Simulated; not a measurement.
For hcp La (model structure), PBE-D4 (plane waves, PAW) gives:

* **equilibrium lattice constant a**: 3.710 Å
* **c axis length**: 6.030 Å

What does HSE06 (PAW) give for the same quantities?


- lattice constant a: 3.852 Å (rises by 3.8 %)
- lattice parameter c: 6.177 Å (goes up by 2.4 %)

Changes are worked out from the printed values.

Unless a cell is named, each level is at its own relaxed cell (PBE-D4 35.93, HSE06 39.69 Å³/atom).

Caveats: exact exchange on metals is sensitive to the k mesh, which was coarser for HSE06 (12×12×4) than for PBE-D4 (24×24×12); the run warned that the count of filled bands differs between k points (HSE06). The program's density-functional and Hartree–Fock values are scalar-relativistic unless marked +SOC, with PAW data made under PBE.

The two-atom hcp cell is a model: lanthanum's stable phase at room temperature is double hcp, which has the same space group but four atoms per cell.
